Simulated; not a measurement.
Program: an electronic-structure code.

input.yaml

```yaml
crystal:
  periodic: [false, false, false]
  atoms:
    - { symbol: O, position_ang: [-1.439487, -0.818635, 0.381369] }
    - { symbol: S, position_ang: [0.057918, -1.024298, -0.486506] }
    - { symbol: Si, position_ang: [0.890104, 0.793796, -0.107912] }
    - { symbol: H, position_ang: [-1.882601, -1.729248, 0.206271] }
    - { symbol: H, position_ang: [2.200694, 1.010057, -0.691109] }
    - { symbol: H, position_ang: [0.173372, 1.768327, 0.697897] }
total_charge: 1
basis:
  gaussian: { orbitals: STO-3G }
hamiltonian:
  xc: pbe0
  dispersion: d4
md:
  timestep: 0.5
  n_steps: 25
  ensemble: nvt_langevin
  initial_velocities: maxwell_boltzmann
  seed: 739470
scf:
  lower_state_search: "off"
```

Run as:

```bash
$ dft run input.yaml --threads 1 --pin off --max-ram 2048MiB --backend cpu --events-out ev --progress --plain --runs-dir out
```

Q: What happens when this is run?

A: The program refused the input.

```
Error: invalid value for `md.temperature`: is required — the nvt_* ensembles, npt_langevin and the maxwell_boltzmann velocity draw need a target temperature in K
```

Time and hardware: the PBE0-D4/STO-3G dynamics run behind this (6 atoms in its input) lasted 0.03 s of wall time on one thread of Arm Neoverse V1. The host was shared, so the time is rough. The program was a development build.
